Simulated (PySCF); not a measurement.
Species: C₄H₃ClS.
SMILES with atom numbers: `[Cl:1][c:2]1[cH:3][cH:4][cH:5][s:6]1` (hydrogens: H7 on C3; H8 on C4; H9 on C5)

Geometry (GFN2-xTB, Å), atoms numbered from 1 in this order:
```xyz
9
C4H3ClS angstrom
Cl     2.9376    0.4140    0.2074
C      1.2353    0.3082    0.0934
C      0.4936   -0.8251   -0.0236
C     -0.8906   -0.5473   -0.0924
C     -1.1677    0.7779   -0.0280
S      0.2536    1.7370    0.1203
H      0.9168   -1.8113   -0.0580
H     -1.6422   -1.3095   -0.1867
H     -2.1229    1.2622   -0.0576
```

Method used: PBE0/pcSseg-1 in PySCF (dipole) on a GFN2-xTB geometry, gas phase.

Masses are those of the commonest isotopes; rigid-rotor values at the optimised geometry. 

Question: Give the principal moments of inertia and the rotational constants in GHz.

Answer: Ia = 93.80, Ib = 268.68, Ic = 362.47 u·Å²; 505379 MHz·u·Å²/I gives 5388, 1881 and 1394 MHz, that is A = 5.3880, B = 1.8810, C = 1.3942 GHz.

Question: What kind of rotor is it?

Answer: An asymmetric top: κ = (2 × 1881 − 5388 − 1394)/(5388 − 1394) = -0.76.

Question: Is it planar, by Δ = Ic − Ia − Ib?

Answer: Planar: Δ = Ic − Ia − Ib = 0.00 u·Å². For a rigid frame Δ = −2 Σ m c², so it vanishes when all atoms lie in the ab plane; here none is more than 0.01 Å from it.

Question: Where do the levels up to J = 2 lie, in K?

Answer: Above 0(0,0), as E/k:
J = 1: 1(0,1) 0.157, 1(1,1) 0.325, 1(1,0) 0.349
J = 2: 2(0,2) 0.469, 2(1,2) 0.617, 2(1,1) 0.687, 2(2,1) 1.192, 2(2,0) 1.194
The levels of one J sum to (2J + 1)J(J + 1)(A + B + C)/3.

Question: Which types of transition are allowed, and where do some lines up to J = 4 fall?

Answer: The dipole components are |μa| = 1.50 D, |μb| = 0.62 D, |μc| = 0.00 D; the mirror of this Cs structure is the ab plane, so μc vanishes by symmetry and there are no c-type lines. The squared components, which scale the intensities, stand as 1.00 : 0.17 (a : b). Some lines, for components of 0.1 D or more:

```
type  branch         J(Ka,Kc)    MHz  lower level (cm⁻¹)
   a       Q  1(1,0) ← 1(1,1)    487               0.226
   b       R  2(0,2) ← 1(1,1)   2996               0.226
   b       Q  1(1,0) ← 1(0,1)   3994               0.109
   a       Q  4(1,3) ← 4(1,4)   4847               1.133
   a       R  2(0,2) ← 1(0,1)   6503               0.109
   b       Q  4(1,3) ← 4(0,4)   6730               1.070
   a       R  2(1,1) ← 1(1,0)   7037               0.242
   a       R  3(1,3) ← 2(1,2)   9067               0.428
   b       R  2(1,2) ← 1(0,1)   9571               0.109
   a       R  3(0,3) ← 2(0,2)   9640               0.326
   b       Q  3(2,1) ← 3(1,2)  10055               0.828
   b       R  4(0,4) ← 3(1,3)  10158               0.731
   b       Q  2(2,0) ← 2(1,1)  10568               0.477
   b       Q  2(2,1) ← 2(1,2)  11981               0.428
   b       Q  3(2,2) ← 3(1,3)  12739               0.731
   a       R  4(2,3) ← 3(2,2)  13064               1.156
   a       R  4(3,2) ← 3(3,1)  13187               1.782
   a       R  4(3,1) ← 3(3,0)  13205               1.782
   a       R  4(2,2) ← 3(2,1)  13512               1.164
   a       R  4(1,3) ← 3(1,2)  13971               0.828
   b       R  4(1,4) ← 3(0,3)  14536               0.648
   b       Q  4(3,1) ← 4(2,2)  18242               1.614
   b       Q  3(3,0) ← 3(2,1)  18549               1.164
   b       Q  3(3,1) ← 3(2,2)  18780               1.156
   b       R  4(3,1) ← 3(2,2)  31987               1.156
   b       R  4(4,1) ← 3(3,0)  39359               1.782
```

Question: Estimate the classical rotational partition function at 25 K, 100 K and 200 K.

Answer: Point group Cs, symmetry number σ = 1; q = (√π/σ)·√((kT/h)³/(ABC)), k/h = 20836.6 MHz/K: 5610 at 25 K, 44800 at 100 K, 127000 at 200 K.

GFN2-xTB frequencies: not computed here. No vibrational averaging or centrifugal distortion is included, and the geometry carries the error of its method. Quadrupole hyperfine structure (35Cl) is left out.

The PBE0/pcSseg-1 NMR shielding run behind this (9 atoms in its input) took 13 s on one thread (processor not recorded).
